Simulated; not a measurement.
The input, for the program:

```yaml
crystal:
  periodic: [false, false, false]
  atoms:
    - {symbol: B, position_ang: [0.000000, 0.000000, 1.484785]}
    - {symbol: Al, position_ang: [0.000000, 0.000000, -0.755666]}
    - {symbol: H, position_ang: [0.000000, 1.004980, 2.151421]}
    - {symbol: H, position_ang: [0.000000, -1.004980, 2.151421]}
basis:
  gaussian: {orbitals: def2-TZVP, fitting: {mean_field: def2-universal-jkfit}}
magnetization: {spin_polarized: false}
hamiltonian: {xc: {name: B3LYP}}
correlation: {method: bccd, electrons: outside_noble_gas}
```

```sh
$ dft run in.yaml --threads 1 --pin off --events-out ev --progress --plain --max-ram 2393MiB
```

The program prints:

```
239 factors; integrals over basis functions are off by at most 4.3e-1 eV
mean field evaluation 1: about -7285.2522 eV, gradient 5.9e1 eV
mean field evaluation 2: about -7285.2523 eV, gradient 5.9e1 eV
mean field evaluation 4: about -7302.9016 eV, gradient 1.8e1 eV
mean field evaluation 8: about -7304.1578 eV, gradient 3.8e-2 eV
mean field evaluation 16: about -7304.1578 eV, gradient 1.9e-6 eV
mean field evaluation 32: about -7288.0685 eV, gradient 1.4e1 eV
mean field -7304.15778079 eV, -268.4228475079 hartree, gradient 1.9e-6 eV, S^2 0.000000; 2 other end points of the search recorded, 0 dependent functions left out; unrestricted orbitals would lower it
mean field evaluation 64: about -7283.9569 eV, gradient 1.6e1 eV
6 core orbitals not correlated: weight in the atoms' cores, before any rotation towards them, 1.000 or more for the frozen orbitals, at most 0.000 for the correlated occupied ones
reference -7283.88349029 eV, -267.6777810746 hartree; 4, 4 occupied and 70, 70 virtual orbitals, 239 factors
second order -4.08915500 eV of doubles, -0.15852978 eV of singles
cycle   1  -4.84400790 eV  change   -6.0e-1 eV  update   7.3e-2
cycle   2  -5.10065939 eV  change   -2.6e-1 eV  update   3.2e-2
cycle   3  -5.13777550 eV  change   -3.7e-2 eV  update   1.2e-2
cycle   4  -5.13780082 eV  change   -2.5e-5 eV  update   5.6e-3
cycle   5  -5.13757612 eV  change    2.2e-4 eV  update   2.4e-3
cycle   6  -5.13788664 eV  change   -3.1e-4 eV  update   1.3e-3
cycle   7  -5.13830376 eV  change   -4.2e-4 eV  update   5.9e-4
cycle   8  -5.13846343 eV  change   -1.6e-4 eV  update   2.0e-4
cycle   9  -5.13842450 eV  change    3.9e-5 eV  update   7.9e-5
cycle  10  -5.13841802 eV  change    6.5e-6 eV  update   2.8e-5
cycle  11  -5.13842269 eV  change   -4.7e-6 eV  update   1.1e-5
cycle  12  -5.13842161 eV  change    1.1e-6 eV  update   3.6e-6
Total energy: -7289.02191190 eV, -267.8666145859 hartree
```

Ran on 1 thread of Arm Neoverse V2, shared host: 3.3 s wall, 0.16 GiB peak host memory.
